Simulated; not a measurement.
Born–Oppenheimer molecular dynamics of CH4NSi (7 atoms, charge 1, multiplicity 1). It starts at the highest image of a converged band. Of that band: Neighbouring images differ by up to 1.2 eV, so the band resolves the path poorly. A vibrational analysis at the climbing image gives 2 clearly imaginary modes (1193i, 112i cm⁻¹): a point of higher order, so a lower path passes nearby.

All numbers below come from RKS PBE-D4/def2-SVP.

| Item | Value |
| --- | --- |
| ensemble | NVE (velocity Verlet) |
| time step | 0.5 fs |
| steps asked | 200 |
| starting velocities drawn for | 100 K |
| seed | 11428 |

First frame:

```xyz
7
Properties=species:S:1:pos:R:3
C -0.684 -1.863 0.798
N -0.315 -0.820 0.309
Si 0.434 0.915 -0.123
H -1.009 -1.647 -0.432
H -0.132 1.089 -1.490
H -0.180 1.722 0.968
H 1.886 0.603 -0.029
```

**Question.** What does the run give?

**Answer.** The run went to its last step.

| Quantity | Value |
| --- | --- |
| steps done | 200 |
| time covered | 100 fs |
| mean temperature over the second half | 806 K |
| spread of the potential energy over the second half | 16.4 meV per atom |
| mean potential energy of the second half above the start | -65.2 meV per atom |

The conserved energy stayed within 0.059 meV per atom of its start (net change 0.0056 meV per atom), so the integration is sound. The system heated up, since it started high on the potential surface and ran downhill. A run of 0.1 ps of so small a system gives no equilibrium averages. The orbitals stay closed-shell, which can raise the energy where a bond breaks towards radicals; this wasn't checked here. Limits of this set-up: the dipole of an ion depends on the origin.

**Question.** What happens to the structure?

**Answer.** The step under study would form N2–H4 and break C1–H4. These pairs go: N2–H4 1.31 → 1.06 Å, C1–H4 1.29 → 2.23 Å. In the last frame they stand as after the step (other bonds may differ from the relaxed reactants and products). Also parted: N2–Si3 1.94 → 2.39 Å. Also joined: C1–Si3 3.13 → 1.84 Å. It ends as one piece, CH4NSi (total charge +1). Pairs count as bonded within 1.25 times the sum of covalent radii (0.12 Å more for H–H). Another seed would give other details.

**Question.** How do temperature and energy run in time?

**Answer.** 
```tsv
time (fs)	T (K)	potential energy less start (eV)	conserved less start (meV/atom)
0.0	100	0.000	0.00
3.0	85	0.010	0.03
6.0	142	-0.027	0.02
9.0	271	-0.111	0.02
12.0	449	-0.226	0.00
15.0	591	-0.318	-0.05
18.0	519	-0.271	-0.01
21.0	411	-0.201	-0.02
24.0	281	-0.117	0.04
27.0	317	-0.140	0.01
30.0	496	-0.256	0.00
33.0	702	-0.389	-0.01
36.0	818	-0.465	-0.05
39.0	742	-0.415	-0.01
42.0	638	-0.348	-0.02
45.0	528	-0.277	0.02
48.0	517	-0.269	0.01
51.0	620	-0.336	0.00
54.0	747	-0.418	-0.01
57.0	813	-0.461	-0.04
60.0	774	-0.436	-0.01
63.0	700	-0.388	-0.03
66.0	592	-0.318	0.02
69.0	569	-0.303	0.02
72.0	665	-0.365	0.00
75.0	836	-0.476	0.00
78.0	961	-0.556	-0.03
81.0	990	-0.575	-0.04
84.0	885	-0.508	0.00
87.0	735	-0.411	0.00
90.0	701	-0.389	0.02
93.0	801	-0.453	0.01
96.0	1040	-0.607	-0.03
99.0	1296	-0.773	0.01
```

The run took 4.6 min on 1 thread of Arm Neoverse V1, on a shared host, peak memory 0.23 GiB.
